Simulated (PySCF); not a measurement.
**Functional dependence of a UV spectrum**

Compound: trifluoroethylene, C2HF3.
Numbering: `[F:1][CH:2]=[C:3]([F:4])[F:5]` (hydrogens: H6 on C2)

Linear-response calculations in the def2-SVPD basis (PySCF; singlets by full response, triplets Tamm–Dancoff, core orbitals frozen in the response; HF means time-dependent Hartree–Fock). 'Strongest' is the level of largest summed f among the singlets computed (10 roots, of which the last may lack a degenerate partner); it can jump between rows when another state enters that window. S1 is the lowest singlet of each run and needn't be the same state throughout; f(S1) is that of one state. Isolated species at its PBE0-D3(BJ)/def2-SVP geometry, gas phase.

```
functional                               kind  S1 (eV)  f(S1)  strongest (eV)  T1 (eV)  HOMO (eV)  gap (eV)  ionisation energy, ΔSCF (eV)
       LDA                                LDA     6.27  0.014            7.56     4.79      -6.48      5.51                         10.41
       PBE                                GGA     6.14  0.013            7.56     4.58      -6.26      5.58                         10.11
     B3LYP  global hybrid, 20% exact exchange     6.50  0.016            7.78     4.53      -7.48      7.48                         10.40
      PBE0  global hybrid, 25% exact exchange     6.69  0.016            7.91     4.49      -7.68      8.01                         10.34
 BHandHLYP  global hybrid, 50% exact exchange     6.96  0.020            8.09     4.41      -8.99      9.96                         10.45
 CAM-B3LYP             range-separated hybrid     6.69  0.017            7.84     4.46      -9.13     10.24                         10.47
   wB97X-D             range-separated hybrid     6.91  0.020            7.92     4.61      -9.58     11.75                         10.37
   LC-wPBE             range-separated hybrid     7.03  0.013            7.90     4.31     -10.43     12.62                         10.42
        HF                       Hartree–Fock     7.50  0.030            8.41     4.00     -10.84     13.26                   not settled
```

S1 runs from 6.14 eV (PBE) to 7.50 eV (HF), a spread of 1.36 eV, while the orbital gap spreads over 7.8 eV. Along PBE (0%), B3LYP (20%), PBE0 (25%), BHandHLYP (50%), HF (100%) S1 rises with the share of exact exchange. −ε(HOMO) comes closest to its own ΔSCF ionisation energy with LC-wPBE (+0.01 eV) and misses most with LDA (-3.93 eV). 'Not settled' means that the ion's SCF failed to converge or may have ended in another state than the lowest.

Timing: 9 timed runs behind this (inputs of 6 atoms) took 2.8 to 16 s of wall time each (median 14 s), on one thread of Arm Neoverse V1. For example: TDDFT HF/def2-SVPD, 2.8 s; TDDFT wB97X-D/def2-SVPD, 12 s; TDDFT B3LYP/def2-SVPD, 13 s; TDDFT PBE/def2-SVPD, 14 s; TDDFT CAM-B3LYP/def2-SVPD, 14 s; TDDFT LC-wPBE/def2-SVPD, 16 s. The times give a sense of scale, and aren't a controlled comparison. The hosts were shared with other jobs, which can slow a run.
